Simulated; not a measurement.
Basis-set extrapolation for C$_{2}$H$_{9}$N$_{3}$ (`NCNCN`) (PBE0-D4/def2-TZVP geometry, frozen core, the Gaussian-basis code of the program). Multiplicity 1, RHF reference.

```json
{"": "HF", "def2-TZVPP": "-244.403809", "def2-QZVPP": "-244.415982"}
{"": "MP2 correlation", "def2-TZVPP": "-0.992837", "def2-QZVPP": "-1.060665"}
{"": "CCSD(T) correlation", "def2-TZVPP": "-1.074087", "def2-QZVPP": "not run"}
```

Energies in hartree. Use E(X) = E(∞) + A·exp(−7.88·√X) for Hartree–Fock and E(X) = E(∞) + B·X^(−2.97) for correlation, with X = 3 and 4, and add CCSD(T) minus MP2 of the smaller set to the MP2 limit.

**Question.** What is the CCSD(T) energy at the basis-set limit?

**Answer.** HF limit: -244.415982 + (-0.012173) × 0.13774 = -244.41766. MP2 limit: -1.060665 + (-0.067828) × 0.74074 = -1.11091. Higher-order term: -1.074087 − (-0.992837) = -0.08125. Total: -245.60982 hartree, 346.4 kJ/mol below CCSD(T)/def2-TZVPP.

Wall-clock times of runs on this molecule (14 atoms): PBE0-D4/def2-TZVPP single point, 2.9 s; PBE0-D4/def2-TZVP relaxation, 28 s; MP2/def2-QZVPP single point, 36 s; CCSD(T)/def2-TZVPP single point, 4.9 min. They ran on 4 threads of Arm Neoverse V1. The hosts were shared, and the program was a development build.
